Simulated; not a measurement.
`NCC=C=O` and `NC=C=O` differ in one atom or group.

PBE0-D4/def2-TZVP geometries, multiplicity 1. Each molecule was computed in one conformer, which needn't be the lowest.

| property | `NCC=C=O` |
| --- | --- |
| HOMO energy (ωB97M-V/def2-TZVPP) / eV | -8.99 |
| HOMO energy (PBE0/def2-TZVPP) / eV | -6.77 |
| HOMO–LUMO gap (ωB97M-V/def2-TZVPP) / eV | 10.40 |
| LUMO energy (PBE0/def2-TZVPP) / eV | -0.82 |
| HOMO energy (B3LYP/def2-TZVPP) / eV | -6.57 |
| HOMO–LUMO gap (PBE0/def2-TZVPP) / eV | 5.96 |

Give the same properties after the change, and the shifts. (Estimate.)

The program gave:
```csv
property,`NC=C=O`,shift
HOMO energy (ωB97M-V/def2-TZVPP) / eV,-9.02,-0.03
HOMO energy (PBE0/def2-TZVPP) / eV,-6.79,-0.02
HOMO–LUMO gap (ωB97M-V/def2-TZVPP) / eV,10.18,-0.22
LUMO energy (PBE0/def2-TZVPP) / eV,-1.09,-0.27
HOMO energy (B3LYP/def2-TZVPP) / eV,-6.59,-0.02
HOMO–LUMO gap (PBE0/def2-TZVPP) / eV,5.70,-0.26
```

The zero-point energy changes by -75.8 kJ/mol with -9 modes.

B3LYP here is the variant with VWN-RPA as its local correlation; programs differ in this.

Positive LUMOs are unbound, so they and the gaps depend on the basis.

Wall times of runs on species here (7 to 10 atoms): PBE0-D4/def2-TZVPP single point (2 runs), 1.4 to 3.5 s each; PBE0-D4/def2-TZVP vibrational analysis (2 runs), 47 s to 2.8 min each. They ran on 2 threads of Arm Neoverse V2. The hosts were shared with other jobs. The program was a development build.
